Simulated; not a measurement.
We consider antifluorite Mg₂Si, described by r²SCAN (plane waves, PAW).

Input file:

Input:
```yaml
crystal:
  lattice:
    - [0.0, 3.104233476, 3.104233476]
    - [3.104233476, 0.0, 3.104233476]
    - [3.104233476, 3.104233476, 0.0]
  atoms:
    - { symbol: Mg, position: [0.25, 0.25, 0.25] }
    - { symbol: Mg, position: [0.75, 0.75, 0.75] }
    - { symbol: Si, position: [0.0, 0.0, 0.0] }
basis:
  ecutwfc: 560
  ecutrho_ratio: 4
  xc_grid: 3
kpoints:
  mp_grid: { grid: [10, 10, 10] }
hamiltonian:
  xc: r2scan
  dispersion: none
  pseudopotentials: { kind: paw }
scf:
  occupations: { method: fermi_dirac, width: 0.01 }
  convergence: { dr2_threshold: 0.0000000003 }
output:
  forces: true
  stress: true
  eigenvalues: true
```

How many irreducible k-points, plane waves at Γ does the program set up, and what pressure does the run end with?

47 irreducible k-points, 1807 plane waves at Γ; P = 4.07 GPa, so the cell is compressed and would expand at this level.

The run printed, among other lines:

```
Crystal: 3 atoms, lattice volume = 59.826 Å³
Basis set: ecut = 560 eV, 1807 PW (Γ), exchange–correlation on 108×108×108 points (27 copies of the dense FFT grid, shifted against one another)
Bands: 16, of which v1, the nominal top of the filled ones, is band 12 counted from 1 (11 counted from 0)
Symmetry: 48 space group operations
Space group: Fm-3m (ITA 225), of the structure as read, at distance tolerance 3.9e-5 Å
k-points: 47 of 1000
Functional: x = r2scan, c = r2scan; τ floored in thin density (d = 2e-4 eV/Å³)
SCF iter   1: F=—  HF=-4492.421215 eV  |F-HF|=—  |Δ(HF+E_count)|=         —  Δρ=7.13e-3  dr2=2.40e-2  dr2_τ=6.22e-3
SCF iter   2: F=—  HF=-4492.445579 eV  |F-HF|=—  |Δ(HF+E_count)|=   2.44e-2  Δρ=2.01e-3  dr2=1.32e-3  dr2_τ=6.94e-5
  ...
SCF iter   6: F=—  HF=-4492.445714 eV  |F-HF|=—  |Δ(HF+E_count)|=   1.79e-6  Δρ=8.08e-7  dr2=6.75e-10  dr2_τ=2.23e-11
SCF iter   7: F=-4492.445714 eV  HF=-4492.445714 eV  |F-HF|=0.00e0  |Δ(HF+E_count)|=  1.98e-10  Δρ=5.89e-8  dr2=2.10e-12  dr2_τ=3.21e-14
SCF 1 converged in 7 iterations: F = -4492.445714 eV  dr2 = 2.10e-12
SCF converged after 7 iterations
Free energy (F): -4492.445714 eV
Internal energy: -4492.445714 eV  (E = F + TS)
E sigma→0 (E₀):  -4492.445714 eV
Fermi energy:    6.585930 eV
--- Forces (eV/Å), atoms counted from 1 ---
  atom   1  Mg    -0.00000000     0.00000000     0.00000000
  atom   2  Mg     0.00000000     0.00000000     0.00000000
  atom   3  Si    -0.00000000    -0.00000000     0.00000000
--- Stress (GPa, compression-positive) ---
        4.070933       0.000000      -0.000000
        0.000000       4.070933      -0.000000
       -0.000000      -0.000000       4.070933
  P = ⅓ Tr σ = 4.0709 GPa (40.709 kbar)
```

The cell is one volume of an energy–volume scan, off the minimum.

The PAW data were made under PBE.
